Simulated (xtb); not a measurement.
The xtb input:
```
$ xtb mol.xyz --gfn 1 --chrg 0 --uhf 0 --json

# file mol.xyz
4

N     -0.00088861     0.00220129     0.11002386
H      0.01587655     0.93846578    -0.27548989
H      0.81249024    -0.48875726    -0.24050098
H     -0.82214652    -0.46511757    -0.25417613
```

**Question.** What is the computed partial charges in atom order (GFN1-xTB in xtb)?

**Answer.** N1 -0.57, H2 0.19, H3 0.19, H4 0.19

**Question.** What is the computed HOMO-LUMO gap (GFN1-xTB)?

**Answer.** 7.67 eV
